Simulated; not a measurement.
Two isomers of C3H3NO: A = `C#C/N=C/O`, B = `CC(=O)C#N`.

Computed with an electronic-structure code on PBE0-D4/def2-TZVP structures; ΔE is electronic, products minus reactants. CCSD(T)/CBS is the MP2 limit (def2-TZVPP, def2-QZVPP) plus CCSD(T) − MP2 in def2-TZVPP, frozen cores. This one scheme is used for every species. Functionals use def2-TZVPP. B3LYP here is the variant with VWN-RPA as its local correlation; programs differ in this. One conformer a species, not always the lowest.

Question: Which is lower in electronic energy at CCSD(T)/CBS, and by how much? (Estimate.)

Answer: The calculation gave: B, by 34.7 kcal/mol.

Question: Give E(B) − E(A) in kcal/mol with MP2/def2-TZVPP, B2PLYP, PBE0-D4, CCSD(T)/def2-TZVPP, HF/def2-TZVPP, B3LYP-D4, CCSD/def2-TZVPP. (Estimate.)

Answer: Computed: MP2/def2-TZVPP -36.7, B2PLYP -34.4, PBE0-D4 -30.8, CCSD(T)/def2-TZVPP -36.9, HF/def2-TZVPP -37.2, B3LYP-D4 -32.0, CCSD/def2-TZVPP -37.3. None reverses the order clearly.

Question: Does the order hold for the free energy at 298.15 K (harmonic terms from PBE0-D4)? (Estimate.)

Answer: the program gave: Yes: G(B) − G(A) = -35.7 kcal/mol, for one conformer each.

Largest T1 diagnostic: 0.015.

At CCSD(T), def2-SVP lies −5.8 kcal/mol from the extrapolated value and def2-TZVPP −2.2 kcal/mol. Leaving LDA and LC-ωPBE aside and taking each functional with its dispersion term where it has one, the values, not all of them listed here, spread over 5.2 kcal/mol, from ωB97X-V to PBE-D4. LDA lies +7.4 kcal/mol from PBE without D4.

Wall-clock times of runs on species here (8 atoms): LC-wPBE/def2-TZVPP single point (2 runs), 0.8 to 1.9 s each on 2 to 4 threads; PBE0-D4/def2-TZVP vibrational analysis (2 runs), 32 to 73 s each on 2 to 4 threads, plus one NVIDIA H100 GPU for one of the runs. The processor was AMD EPYC 7R13 (where recorded). Some hosts and some GPUs were shared with other jobs. The program was a development build.
